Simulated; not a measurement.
Reaction (isomerisation): `COC(=O)OC` → `C1OCOCO1`

Program: an electronic-structure code. Geometries: PBE0-D4/def2-TZVP. ΔE: electronic, gas phase. CCSD(T)/CBS adds triple-zeta CCSD(T) − MP2 to the extrapolated MP2 energy (def2 sets, frozen cores). DFT in def2-TZVPP. B3LYP here is the variant with VWN-RPA as its local correlation; programs differ in this.

`COC(=O)OC`:

```xyz
12

C    -1.862   -0.306    1.341
O    -1.240    0.393    0.268
C     0.000    0.000    0.000
O     0.606   -0.864    0.575
O     0.454    0.729   -1.013
C     1.783    0.417   -1.415
H    -1.300   -0.169    2.266
H    -1.928   -1.372    1.120
H    -2.856    0.125    1.434
H     2.005    1.089   -2.242
H     1.854   -0.622   -1.740
H     2.483    0.581   -0.594
```

`C1OCOCO1`:

```xyz
12

C     0.147    0.637    1.137
O    -0.112   -0.739    1.023
C     0.466   -1.248   -0.145
O    -0.168   -0.720   -1.284
C    -0.619    0.588   -1.032
O     0.229    1.238   -0.130
H    -0.676    1.054    1.730
H     1.110    0.827    1.628
H     1.540   -1.012   -0.171
H     0.316   -2.327   -0.146
H    -1.645    0.561   -0.638
H    -0.589    1.140   -1.971
```

| level | ΔE (kJ/mol) | difference from CCSD(T)/CBS |
| --- | --- | --- |
| PBE-D4 | 129.1 | 12.6 |
| r2SCAN-D4 | 131.7 | 15.2 |
| PBE0-D4 | 119.1 | 2.6 |
| B3LYP-D4 | 133.7 | 17.2 |
| ωB97X-V | 116.4 | -0.1 |
| ωB97M-V | 121.1 | 4.6 |
| B2PLYP | 133.7 | 17.2 |
| PBE | 132.1 | 15.6 |
| r2SCAN | 132.2 | 15.7 |
| PBE0 | 121.5 | 5.0 |
| B3LYP | 138.7 | 22.2 |
| HF/def2-TZVPP | 136.5 | 20.0 |
| MP2/def2-TZVPP | 122.5 | 6.0 |
| SCS-MP2/def2-TZVPP | 122.8 | 6.3 |
| CCSD/def2-TZVPP | 116.5 | 0.0 |
| CCSD(T)/def2-TZVPP | 117.8 | 1.3 |
| HF/def2-QZVPP | 136.5 | 20.0 |
| MP2/def2-QZVPP | 121.8 | 5.3 |
| SCS-MP2/def2-QZVPP | 122.2 | 5.7 |
| HF/CBS(def2) | 136.5 | 20.0 |
| MP2/CBS(def2) | 121.3 | 4.8 |
| CCSD/CBS(def2) | 115.3 | -1.2 |
| CCSD(T)/CBS | 116.5 | 0 |

Largest T1 diagnostic among the species: 0.013.

The D4 term adds −5.0 kJ/mol with B3LYP and −2.4 kJ/mol with PBE0; it sums over pairs of atoms, weighted by their polarisabilities, and B3LYP, whose exchange is more repulsive, gets the larger term. In def2-TZVPP, CCSD(T) changes the Hartree–Fock value by −18.8 kJ/mol (the triples alone add +1.2 kJ/mol) and MP2 changes it by −14.0 kJ/mol. From PBE to PBE0 (25 % exact exchange), in def2-TZVPP and without D4, ΔE moves by −10.7 kJ/mol.

CCSD(T)/CBS has its own doubt, a few kJ/mol and more with outer-core shells, so smaller differences from it don't rank the levels.

Wall times of runs on species here (12 atoms): PBE-D4/def2-TZVPP single point (2 runs), 1.2 to 3.8 s each on 2 to 4 threads; B97M-V/def2-TZVPP single point, 3.5 s on 4 threads; B3LYP-D4/def2-TZVPP single point (2 runs), 2.1 to 7 s each on 2 to 4 threads; MP2/def2-QZVPP single point (2 runs), 5 to 12 s each on 2 to 4 threads, plus one NVIDIA H100 GPU for one of the runs; PBE0-D4/def2-TZVP relaxation (2 runs), 8.5 to 16 s each on 2 to 4 threads, plus one NVIDIA H100 GPU for one of the runs; PBE0-D4/def2-TZVP vibrational analysis, 91 s on 4 threads. They ran on AMD EPYC 7R13 or AMD EPYC 9R45. The hosts and some GPUs were shared, so the times are rough. The program was a development build.
